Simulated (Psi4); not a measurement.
**C3H3N (Z-propargylimine): B3LYP/aug-cc-pVTZ (density fitting, sweep point 9)**

What is the vertical ionisation energy of C3H3N (Z-propargylimine) at B3LYP/aug-cc-pVTZ (density fitting, sweep point 9)? 

The results are computed with Psi4 1.11.

### 1 The system as given

C3H3N has 7 atoms, charge 0, and is taken as a singlet. SMILES: `[H]/N=C\C#C`. The coordinates come from a PBE0-D4/def2-TZVP relaxation.

Bond lengths: N2–C3 1.269 Å, C3–C4 1.430 Å, C4–C5 1.202 Å, H1–N2 1.021 Å, C3–H6 1.092 Å, C5–H7 1.065 Å. Angles: N2–C3–C4 126.0°, C3–C4–C5 179.5°, N2–C3–H6 118.1°, C4–C3–H6 115.9°, H1–N2–C3 110.5°, C4–C5–H7 179.6°.

### 2 A single-point energy at B3LYP/aug-cc-pVTZ (density fitting, sweep point 9)

Input file c3h3n.py:

```python
import psi4

psi4.set_memory(1600000000)
psi4.set_num_threads(1)
psi4.set_output_file('psi4.out', False)

m = psi4.geometry("""
0 1
H      0.042980    -1.921630     0.276790
N      0.571870    -1.414880     0.988450
C      0.520410    -0.165300     0.774280
C     -0.170650     0.476280    -0.301020
C     -0.748370     1.024920    -1.201350
H      1.046470     0.497080     1.464630
H     -1.262700     1.503530    -2.001770
symmetry c1
""")

options = {'basis': 'aug-cc-pVTZ', 'reference': 'rks', 'puream': True, 'scf_type': 'df', 'dft_radial_points': 99, 'dft_spherical_points': 590}
psi4.set_options(options)

energy_value = psi4.energy('b3lyp')
print('E =', round(energy_value, 9))
```

Command:

```sh
$ python c3h3n.py
```

psi4.out, shortened:

```text
[...]
  Running in c1 symmetry.
[...]
  Nuclear repulsion =   90.646063276904499
[...]
  Multiplicity = 1
[...]
  Nalpha       = 14
  Nbeta        = 14
[...]
    Number of basis functions: 253
[...]
   @DF-RKS iter   1:  -170.49266328529643   -4.53875e-01   3.39611e-03 ADIIS/DIIS
[...]
   @DF-RKS iter   9:  -170.84674873870966   -8.73566e-08   3.91138e-07 DIIS
[...]
    Orbital Energies [Eh]
    ---------------------
    Doubly Occupied:
       1A    -14.328728     2A    -10.253367     3A    -10.204202
       4A    -10.201652     5A     -0.932220     6A     -0.784495
       7A     -0.669707     8A     -0.571128     9A     -0.529698
      10A     -0.462414    11A     -0.385508    12A     -0.316010
      13A     -0.296898    14A     -0.292681
[...]
  @DF-RKS Final Energy:  -170.84674873870966
   => Energetics <=
    Nuclear Repulsion Energy =             90.6460632769044992
    One-Electron Energy =                -408.4315766850803584
    Two-Electron Energy =                 166.5304531779505908
    DFT Exchange-Correlation Energy =     -19.5916885084843884
    Empirical Dispersion Energy =           0.0000000000000000
    VV10 Nonlocal Energy =                  0.0000000000000000
    Total Energy =                       -170.8467487387096639
[...]
 Multipole Moments:
 ------------------------------------------------------------------------------------
     Multipole            Electronic (a.u.)      Nuclear  (a.u.)        Total (a.u.)
 ------------------------------------------------------------------------------------
 L = 1.  Multiply by 2.5417464519 to convert [e a0] to [Debye]
 Dipole X            :         -0.0548517           -0.3256763           -0.3805280
 Dipole Y            :          0.2658819            0.2743082            0.5401901
 Dipole Z            :         -0.1094597           -0.5034779           -0.6129375
 Magnitude           :                                                    0.9012765
[...]
```

The script printed:

```text
E = -170.846748739
```

It took 74 s on 1 thread of Intel Xeon at 2.70GHz, shared host; peak memory 1.4 GiB.

### 3 The doublet cation at the same level

Input file job.py:

```python
import psi4

psi4.set_memory('1600 MB')
psi4.set_num_threads(1)
psi4.core.set_output_file('c3h3n.out', False)

molecule = psi4.geometry("""
1 2
H      0.042980    -1.921630     0.276790
N      0.571870    -1.414880     0.988450
C      0.520410    -0.165300     0.774280
C     -0.170650     0.476280    -0.301020
C     -0.748370     1.024920    -1.201350
H      1.046470     0.497080     1.464630
H     -1.262700     1.503530    -2.001770
symmetry c1
""")

psi4.set_options(dict(reference='uks', puream=True, scf_type='df', dft_radial_points=99, dft_spherical_points=590, maxiter=100))

e_tot = psi4.energy("b3lyp/aug-cc-pVTZ")
print('E =', round(e_tot, 9))
```

Command:

```sh
$ python job.py
```

c3h3n.out, shortened:

```text
[...]
  Running in c1 symmetry.
[...]
  Nuclear repulsion =   90.646063276904499
[...]
  Multiplicity = 2
[...]
  Nalpha       = 14
  Nbeta        = 13
[...]
    Number of basis functions: 253
[...]
   @DF-UKS iter   1:  -170.23958217670582   -2.00794e-01   2.61622e-03 DIIS/ADIIS
[...]
   @DF-UKS iter  12:  -170.46206778649335   -5.95277e-07   7.28775e-07 DIIS
[...]
   @S^2 Observed:                7.615359171E-01
[...]
    Orbital Energies [Eh]
    ---------------------
    Alpha Occupied:
       1A    -14.669102     2A    -10.530901     3A    -10.465828
       4A    -10.458118     5A     -1.235276     6A     -1.041421
       7A     -0.934401     8A     -0.843274     9A     -0.769552
      10A     -0.745224    11A     -0.658135    12A     -0.633735
      13A     -0.560943    14A     -0.553007
    Alpha Virtual:
      15A     -0.327595    16A     -0.230350    17A     -0.171055
      18A     -0.154568    19A     -0.144539    20A     -0.122812
      21A     -0.106154    22A     -0.104642    23A     -0.093045
      24A     -0.076081    25A     -0.066820    26A     -0.064034
[...]
  @DF-UKS Final Energy:  -170.46206778649335
   => Energetics <=
    Nuclear Repulsion Energy =             90.6460632769044992
    One-Electron Energy =                -400.9051121524915970
    Two-Electron Energy =                 159.1160792569122577
    DFT Exchange-Correlation Energy =     -19.3190981678184990
    Empirical Dispersion Energy =           0.0000000000000000
    VV10 Nonlocal Energy =                  0.0000000000000000
    Total Energy =                       -170.4620677864933498
[...]
 Multipole Moments:
 ------------------------------------------------------------------------------------
     Multipole            Electronic (a.u.)      Nuclear  (a.u.)        Total (a.u.)
 ------------------------------------------------------------------------------------
 L = 1.  Multiply by 2.5417464519 to convert [e a0] to [Debye]
 Dipole X            :          0.1174826           -0.3256763           -0.2081937
 Dipole Y            :         -0.2539077            0.2743082            0.0204005
 Dipole Z            :          0.1988727           -0.5034779           -0.3046051
 Magnitude           :                                                    0.3695200
[...]
```

Standard output:

```text
E = -170.462067786
```

Run time: 3 min. Hardware: 1 thread of Intel Xeon at 2.70GHz, shared host; peak memory 1.4 GiB.

### 4 What came out

At B3LYP/aug-cc-pVTZ (density fitting, sweep point 9):

| quantity | value |
| --- | --- |
| singlet C3H3N: total energy | -170.84675 Eh |
| singlet C3H3N: dipole moment | 2.29 D |
| singlet C3H3N: HOMO energy | -7.96 eV |
| singlet C3H3N: LUMO energy | -1.89 eV |
| singlet C3H3N: HOMO–LUMO gap | 6.08 eV |
| doublet cation: total energy | -170.46207 Eh |
| doublet cation: HOMO energy (highest over α and β) | -14.71 eV |
| doublet cation: LUMO energy (lowest over α and β) | -12.98 eV |
| doublet cation: ⟨S²⟩ | 0.762 |
| vertical ionisation energy (to the doublet cation) | 10.468 eV |

What this shows: The vertical ionisation energy comes to 10.47 eV (1010 kJ/mol). The negative HOMO energy of the first species, 7.96 eV, lies 2.50 eV below that difference.
